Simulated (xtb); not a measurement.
# GFN2-xTB run of C2F3N (trifluoromethylisocyanide)

We compute a structure relaxation of C2F3N (trifluoromethylisocyanide). 

The calculation is run with xtb 6.7.1.

## (1) The structure to begin with

The species is C2F3N (6 atoms), meant as a singlet with charge 0. As SMILES, `[C-]#[N+]C(F)(F)F`. All atoms were displaced at random from a relaxed shape. The run starts from this shape.

Bond lengths: C1–N2 1.209 Å, N2–C3 1.433 Å, C3–F4 1.279 Å, C3–F5 1.254 Å, C3–F6 1.345 Å. Angles: C1–N2–C3 171.6°, N2–C3–F4 115.0°, N2–C3–F5 110.0°, N2–C3–F6 107.9°, F4–C3–F5 107.2°, F4–C3–F6 110.8°, F5–C3–F6 105.5°.

## (2) A geometry optimisation at GFN2-xTB

The input, xcontrol:

```
$opt
   engine=inertial
$end
```

The input, start.xyz:

```xyz
6

C      0.929780    -1.749150     0.910090
N      0.310730    -0.824750     0.437410
C     -0.236770     0.343150    -0.187990
F     -1.334100     0.154770    -0.816670
F      0.584760     0.815120    -1.009650
F     -0.384080     1.288210     0.757460
```

Run with:

```sh
$ xtb start.xyz --opt tight --gfn 2 -I xcontrol --parallel 1 | tee run.log
```

Output:

```text
* xtb version 6.7.1
[...]
          :  # basis functions                  24          :
[...]
          :  # electrons                        34          :
[...]
          :  Hamiltonian                  GFN2-xTB          :
[...]
          :  net charge                          0          :
          :  unpaired electrons                  0          :
[...]
   *** convergence criteria satisfied after 11 iterations ***
[...]
   *** GEOMETRY OPTIMIZATION CONVERGED AFTER 68 CYCLES ***
[...]
   *** convergence criteria satisfied after 3 iterations ***
[...]
         ::                     SUMMARY                     ::
         :::::::::::::::::::::::::::::::::::::::::::::::::::::
         :: total energy             -21.315777705317 Eh    ::
         :: gradient norm              0.000793903138 Eh/a0 ::
         :: HOMO-LUMO gap              5.303154644867 eV    ::
         ::.................................................::
         :: SCC energy               -21.456571188756 Eh    ::
         :: -> isotropic ES            0.038912326582 Eh    ::
         :: -> anisotropic ES          0.004760476798 Eh    ::
         :: -> anisotropic XC         -0.007573052041 Eh    ::
         :: -> dispersion             -0.002850393260 Eh    ::
         :: repulsion energy           0.140793483439 Eh    ::
         :: add. restraining           0.000000000000 Eh    ::
         :: total charge               0.000000000000 e     ::
         :::::::::::::::::::::::::::::::::::::::::::::::::::::
[...]
        17        2.0000           -0.5038367             -13.7101 (HOMO)
        18                         -0.3089493              -8.4069 (LUMO)
[...]
     #   Z          covCN         q      C6AA      α(0)
     1   6 C        0.912    -0.034    36.464    10.106
     2   7 N        1.830    -0.005    22.060     6.960
     3   6 C        3.263     0.566    17.065     6.671
     4   9 F        0.793    -0.176    10.986     3.915
     5   9 F        0.793    -0.176    10.988     3.916
     6   9 F        0.793    -0.176    10.987     3.915
[...]
     #   Z sym  total        # sym  WBO       # sym  WBO       # sym  WBO
 ---------------------------------------------------------------------------
     1   6 C    2.721 --     2 N    2.602
     2   7 N    3.657 --     1 C    2.602     3 C    0.971
     3   6 C    3.881 --     2 N    0.971     4 F    0.957     6 F    0.957
                             5 F    0.956
     4   9 F    1.106 --     3 C    0.957
     5   9 F    1.105 --     3 C    0.956
     6   9 F    1.105 --     3 C    0.957
 ---------------------------------------------------------------------------
[...]
molecular dipole:
                 x           y           z       tot (Debye)
 q only:        0.116      -0.246       0.123
   full:        0.008      -0.023       0.010       0.066
molecular quadrupole (traceless):
[...]
          | TOTAL ENERGY              -21.315777705317 Eh   |
          | GRADIENT NORM               0.000793903138 Eh/α |
          | HOMO-LUMO GAP               5.303154644867 eV   |
           -------------------------------------------------
[...]
```

Standard error:

```text
normal termination of xtb
```

Wall time 0.34 s (1 thread of Intel Xeon Platinum 8259CL at 2.50GHz (Skylake/Cascade Lake), shared host).

The path in brief:

```
step  energy from the first frame kept (eV)
   0                                 0.0000
   3                                -0.2131
   6                                -0.2613
   9                                -0.2779
  12                                -0.2950
  15                                -0.3023
  18                                -0.3160
  21                                -0.3311
  24                                -0.3383
  27                                -0.3427
  30                                -0.3436
  33                                -0.3445
  36                                -0.3447
  39                                -0.3448
  42                                -0.3450
  45                                -0.3454
  48                                -0.3461
  51                                -0.3473
  54                                -0.3491
  57                                -0.3518
  60                                -0.3551
  63                                -0.3571
  66                                -0.3573
  68                                -0.3574
```

After the run. Bond lengths: C1–N2 1.164 Å, N2–C3 1.395 Å, C3–F4 1.331 Å, C3–F5 1.332 Å, C3–F6 1.331 Å. Angles: C1–N2–C3 179.2°, N2–C3–F4 111.1°, N2–C3–F5 111.0°, N2–C3–F6 111.0°, F4–C3–F5 107.9°, F4–C3–F6 107.8°, F5–C3–F6 107.9°.

## (3) Summary of results

At GFN2-xTB:

| quantity | value |
| --- | --- |
| total energy at the end | -21.31578 Eh |
| dipole moment | 0.07 D |
| HOMO energy | -13.71 eV |
| LUMO energy | -8.41 eV |
| HOMO–LUMO gap | 5.30 eV |
| dispersion energy | -7.48 kJ/mol |
| mean polarisability (D4 model) | 35.5 bohr³ |

What this shows: At the final geometry: Bond lengths: C1–N2 1.164 Å, N2–C3 1.395 Å, C3–F4 1.331 Å, C3–F5 1.332 Å, C3–F6 1.331 Å. Angles: C1–N2–C3 179.2°, N2–C3–F4 111.1°, N2–C3–F5 111.0°, N2–C3–F6 111.0°, F4–C3–F5 107.9°, F4–C3–F6 107.8°, F5–C3–F6 107.9°. The optimisation took 68 steps and changed the energy by -0.357 eV.
